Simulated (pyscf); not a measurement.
Single points on ωB97X-D3(BJ)/def2-SVP structures (PySCF, gas phase).

For HO–AsH–O–GaH₂ + hydrogen (H₂) → HO–AsH–OH + gallane (GaH₃), a four-centre exchange (singlet surface; Ga–O, H–H broken, H–O, Ga–H formed), PBE/def2-TZVP gives ΔE‡ = 95.0 kJ/mol and ΔE = +74.0 kJ/mol (zero: the separated reactants). In which direction and how far do B3LYP-D3(BJ)/def2-TZVP, PBE0-D3(BJ)/def2-TZVP, ωB97M-D3(BJ)/def2-TZVP move these?

B3LYP-D3(BJ): ΔE‡ = 111.2 kJ/mol, ΔE = +79.9 kJ/mol; PBE0-D3(BJ): ΔE‡ = 101.7 kJ/mol, ΔE = +77.3 kJ/mol; ωB97M-D3(BJ): ΔE‡ = 115.5 kJ/mol, ΔE = +76.0 kJ/mol. PBE's barrier lies under all of them, by 6.7 to 20.4 kJ/mol. Its reaction energy lies under all of them, by 2.0 to 5.9 kJ/mol. On the reactant side the descent ends in a weakly bound complex of HO–AsH–O–GaH₂ with H₂, 6.2 kJ/mol under the separated species and 129.6 kJ/mol under the saddle at ωB97X-D3(BJ)/def2-TZVP. On the product side the descent ends in an adduct with a Ga–O contact, 68.6 kJ/mol under the separated species and 93.8 kJ/mol under the saddle at ωB97X-D3(BJ)/def2-TZVP. What is counted as broken (Ga–O) persists as a longer contact in the product adduct; parting that adduct is a step of its own. At the saddle there is also a short Ga–H contact that neither side keeps. HO–AsH–O–GaH₂ is closed into a four-membered ring by a dative Ga–O contact, which brings As and Ga near each other across the ring. One saddle was located; it need not be the lowest between these sides. Elements up to Kr have no core potential and no relativistic terms here.
